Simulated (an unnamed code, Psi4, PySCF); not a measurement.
Molecule: PO (charge 0, doublet). SMILES: [O][P]
Structure (B3LYP-D3(BJ)/def2-TZVP (unnamed code) minimum search):
```xyz
2

P      0.0000     0.0000    -0.5147
O      0.0000     0.0000     0.9651
```
Charge 0, spin multiplicity 2.

Wanted: enthalpy of formation at 298 K, in kcal/mol. Terms: 6-31G* and kin with 6d, 5d where marked; no spin-orbit coupling; non-relativistic; open shells spin-unrestricted. First-principles rows: single points at B3LYP-D3(BJ) geometries (unnamed code), with unscaled harmonic terms from B3LYP/6-31G* (unnamed code) at its own minima, enthalpies of formation by atomisation with measured atoms.

| species | coefficient | E at wB97X-D/6-31G* (Psi4), Eh | E at M06-2X/def2-TZVPD (PySCF), Eh | H(298 K) - E, kcal/mol |
|---|---|---|---|---|
| [O][P] | +1 | -416.47893 | -416.53625 | 3.84 |
| O atom | -1 | -75.03624 | -75.06660 | - |
| P atom | -1 | -341.23210 | -341.24157 | - |

The atoms take no thermal term, since their enthalpies of formation at 0 K are used: the result is the sum of coefficient times E, plus the molecule's thermal term, plus number times (enthalpy of formation minus H(298) - H(0)) over the atoms. Measured values of the atoms (G2/97 table in ASE), kcal/mol:

| atom | number | enthalpy of formation of the gas at 0 K | H(298) - H(0) of the element's standard state |
|---|---|---|---|
| O | 1 | 58.99 | 1.04 |
| P | 1 | 75.42 | 1.28 |

 1 Eh = 627.5095 kcal/mol.

Q: Work the quantity out at each level.

A: 
- wB97X-D/6-31G*: the sum of coefficient times E is -0.21059 Eh, or -132.15 kcal/mol; the thermal terms add 3.84; the atoms' measured terms add 132.09. Result: 3.8 kcal/mol.
- M06-2X/def2-TZVPD: the sum of coefficient times E is -0.22808 Eh, or -143.12 kcal/mol; the thermal terms add 3.84; the atoms' measured terms add 132.09. Result: -7.2 kcal/mol.
